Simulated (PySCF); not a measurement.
One of the candidates below gave these computed data.

All candidates are C4H5NS.

| technique | computed result |
| --- | --- |
| Polarisability | 78.6 au [PBE0/def2-SVPD] |
| 13C NMR | chemical shifts (computed TMS as zero) by class: 161.3 (1 C), 121.6 (1 C), 94.4 (1 C), 18.3 (1 C) ppm [GIAO PBE0/pcSseg-1] |
| Rotational structure | rotational constants A, B, C: 10.362, 1.279, 1.147 GHz [GFN2-xTB] |
| 1H NMR | chemical shifts (computed TMS as zero) by class: 7.36 (1 H), 4.74 (1 H), 2.26 (3 H) ppm [GIAO PBE0/pcSseg-1] |
| Dipole | 5.15 D [PBE0/def2-SVPD] |
| NMR, other nuclei | isotropic shieldings of nuclei other than C and H, by class: -48 (1 N), 453 (1 S) ppm [GIAO PBE0/pcSseg-1] |

The electronic properties come from PySCF, for the isolated species, density fitting. Levels stand in brackets. Geometry: GFN2-xTB, one conformer, isolated molecule. Each NMR value is the plain mean over a class of atoms that symmetry, rotation or inversion makes alike.

**Question.** Which candidate is it?
A. `Cc1ccns1`
B. `N#CC1(S)CC1`
C. `Cc1cncs1`
D. `CS/C=C/C#N`
E. `Nc1cccs1`

**Answer.** D. It is `CS/C=C/C#N`. Numbering: `[CH3:1][S:2]/[CH:3]=[CH:4]/[C:5]#[N:6]`. Its formula, C4H5NS, gives 3 degrees of unsaturation: 0 rings and 3 π bonds in the structure found. 4 carbons fall into 4 classes; from least to most shielded: alkene CH carbon [C3] (161.3 ppm), nitrile carbon [C5] (121.6 ppm), alkene CH carbon [C4] (94.4 ppm), S-methyl carbon [C1] (18.3 ppm). Hydrogen classes from least to most shielded: 1 H on an alkene CH carbon, C3 (7.36 ppm), 1 H on an alkene CH carbon, C4 (4.74 ppm), 3 H on an S-methyl carbon, C1 (2.26 ppm). The other shieldings belong to: -48 ppm, nitrile nitrogen [N6]; 453 ppm, sulfide sulfur [S2]. The optimised geometry has point group Cs and is an asymmetric top.

The others, at the same levels:
- `Cc1ccns1` fails: its computed 13C shifts are 176.4 (1 C), 160.3 (1 C), 126.6 (1 C), 15.9 (1 C) ppm, 1H shifts are 8.30 (1 H), 7.02 (1 H), 2.80 (3 H) ppm and rotational constant A is 5.622 GHz (against 10.362 GHz).
- `Nc1cccs1` fails: its computed static isotropic polarisability is 72.1 au (against 78.6 au), rotational constant A is 5.321 GHz (against 10.362 GHz) and smallest rotational constant is 2.032 GHz (against 1.147 GHz).
- `N#CC1(S)CC1` fails: its computed static isotropic polarisability is 69.0 au (against 78.6 au), rotational constant A is 3.701 GHz (against 10.362 GHz) and smallest rotational constant is 1.845 GHz (against 1.147 GHz).
- `Cc1cncs1` fails: its computed static isotropic polarisability is 69.2 au (against 78.6 au), rotational constant A is 5.379 GHz (against 10.362 GHz) and smallest rotational constant is 2.044 GHz (against 1.147 GHz).

Each candidate is one conformer, not necessarily the lowest. The conformers computed, where there is a choice (atom-mapped SMILES and torsion angles):
- `[CH3:1][S:2]/[CH:3]=[CH:4]/[C:5]#[N:6]`: C1–S2–C3–C4 0°
- `[NH2:1][c:2]1[cH:3][cH:4][cH:5][s:6]1`: H–N1–C2–C3 -161°, H–N1–C2–C3 -26°
- `[N:1]#[C:2][C:3]1([SH:4])[CH2:5][CH2:6]1`: H–S4–C3–C2 -63°

Cost: 7 timed runs behind this (inputs of 11 atoms) took 13 to 52 s of wall time each (median 16 s), on one thread (processor not recorded). Of these: TDDFT PBE0/def2-SVPD (4 runs), 13 to 52 s each; PBE0/pcSseg-1 NMR shielding (2 runs), 13 to 45 s each. Each time covers all that its run computed.
